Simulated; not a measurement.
# Molecular dynamics of HOSSi, charge -1

input.yaml

```yaml
crystal:
  periodic: [false, false, false]
  atoms:
    - { symbol: O, position_ang: [1.153861, 0.986743, 0.936611] }
    - { symbol: Si, position_ang: [0.479471, 0.337151, -0.389344] }
    - { symbol: S, position_ang: [-0.573245, -1.492218, 0.099052] }
    - { symbol: H, position_ang: [-1.060077, 0.168325, -0.646319] }
total_charge: -1
basis:
  gaussian: { orbitals: STO-3G }
hamiltonian:
  xc: r2scan
  dispersion: d4
md:
  timestep: 0.5
  n_steps: 200
  ensemble: nve
  temperature: 300.0
  initial_velocities: maxwell_boltzmann
  seed: 11278
```

Run as:

```bash
$ dft run input.yaml --threads 1 --pin off --max-ram 2048MiB --backend cpu --events-out ev --progress --plain --runs-dir out
```

It starts at the highest image of a converged band. Of that band: Neighbouring images differ by up to 1.8 eV, so the band resolves the path poorly. A vibrational analysis at the climbing image gives one clearly imaginary mode, 1592i cm⁻¹: a first-order saddle point.

Output, in part (step lines, the closing report, with atoms numbered from 0):

```
md step     0: t =     0.00 fs  T =   300.0 K  F+E_penalty+E_count = -20527.77441312 eV  E_kin = 0.077556 eV  conserved = -20527.69685712 eV  (39 SCF iters)
md step     1: t =     0.50 fs  T =   297.2 K  F+E_penalty+E_count = -20527.77368658 eV  E_kin = 0.076839 eV  conserved = -20527.69684757 eV  (24 SCF iters)
md step     2: t =     1.00 fs  T =   291.0 K  F+E_penalty+E_count = -20527.77205810 eV  E_kin = 0.075228 eV  conserved = -20527.69682973 eV  (24 SCF iters)
md step     3: t =     1.50 fs  T =   282.3 K  F+E_penalty+E_count = -20527.76979614 eV  E_kin = 0.072990 eV  conserved = -20527.69680589 eV  (22 SCF iters)
md step     4: t =     2.00 fs  T =   272.7 K  F+E_penalty+E_count = -20527.76726821 eV  E_kin = 0.070490 eV  conserved = -20527.69677798 eV  (22 SCF iters)
md step     5: t =     2.50 fs  T =   263.6 K  F+E_penalty+E_count = -20527.76490503 eV  E_kin = 0.068156 eV  conserved = -20527.69674883 eV  (22 SCF iters)
md step     6: t =     3.00 fs  T =   257.0 K  F+E_penalty+E_count = -20527.76316615 eV  E_kin = 0.066447 eV  conserved = -20527.69671938 eV  (22 SCF iters)
md step     7: t =     3.50 fs  T =   254.6 K  F+E_penalty+E_count = -20527.76251946 eV  E_kin = 0.065829 eV  conserved = -20527.69669020 eV  (24 SCF iters)
[... lines left out ...]
Total energy: -20529.16952728 eV, -754.4330649566 hartree
Atom 0 at     1.372715     1.081643     0.801238 Å, force    -0.113190    -0.499492     0.227270 eV/Å
Atom 1 at     0.487978     0.401995    -0.317244 Å, force    -0.211134     0.115829    -0.189039 eV/Å
Atom 2 at    -0.695568    -1.503283     0.048993 Å, force    -0.208427    -2.247156     1.576187 eV/Å
Atom 3 at    -0.880223    -2.792705     1.085602 Å, force     0.532751     2.630819    -1.614418 eV/Å
Dipole moment:     0.077023     0.197730    -0.139576 e Å
```

The steps, from the saved trajectory:

```tsv
time (fs)	T (K)	potential energy less start (eV)	conserved less start (meV/atom)
0.0	300	0.000	0.00
3.0	257	0.011	0.03
6.0	372	-0.018	0.09
9.0	1268	-0.249	0.32
12.0	4347	-1.051	-1.08
15.0	6288	-1.547	0.34
18.0	7938	-1.978	-0.80
21.0	4936	-1.197	0.34
24.0	7029	-1.741	-0.32
27.0	7223	-1.795	-1.27
30.0	6564	-1.627	-1.99
33.0	3663	-0.869	0.21
36.0	2597	-0.592	0.37
39.0	5499	-1.350	-1.39
42.0	4142	-0.986	1.71
45.0	5978	-1.472	-1.09
48.0	2616	-0.597	0.36
51.0	4112	-0.985	0.03
54.0	6042	-1.493	-2.08
57.0	5563	-1.369	-2.16
60.0	2779	-0.640	0.21
63.0	1705	-0.362	0.36
66.0	4585	-1.116	-2.09
69.0	1936	-0.417	1.47
72.0	4350	-1.050	-0.71
75.0	2439	-0.551	0.42
78.0	5517	-1.349	-0.18
81.0	7234	-1.793	-0.10
84.0	9174	-2.303	-2.36
87.0	5404	-1.318	0.30
90.0	5133	-1.248	0.23
93.0	7969	-1.991	-2.11
96.0	5928	-1.453	0.63
99.0	6781	-1.677	-0.51
```

The run went to its last step. The conserved energy stayed within 2.8 meV per atom of its start (net change -0.024 meV per atom), so the integration is sound. The system heated up, since it started high on the potential surface and ran downhill. A run of 0.1 ps of so small a system gives no equilibrium averages. The orbitals stay closed-shell, which can raise the energy where a bond breaks towards radicals; this wasn't checked here. Limits of this set-up: minimal basis, an anion without diffuse functions, the dipole of an ion depends on the origin.

The step under study would form S3–H4 and break Si2–H4. These pairs go: S3–H4 1.88 → 1.66 Å, Si2–H4 1.57 → 3.75 Å. In the last frame they stand as after the step (other bonds may differ from the relaxed reactants and products). These pairs come and go: their bonding changes 10 times, last at 90 of 100 fs, so the outcome isn't settled. It ends as one piece, HOSSi (total charge -1). Pairs count as bonded within 1.25 times the sum of covalent radii (0.12 Å more for H–H).

Last frame:

```xyz
4
Properties=species:S:1:pos:R:3
O 1.373 1.082 0.801
Si 0.488 0.402 -0.317
S -0.696 -1.503 0.049
H -0.880 -2.793 1.086
```

Time of the run: 7.3 min on 1 thread of Intel(R) Xeon(R) Processor @ 2.50GHz (Skylake/Cascade Lake), on a shared host, peak memory 0.18 GiB.
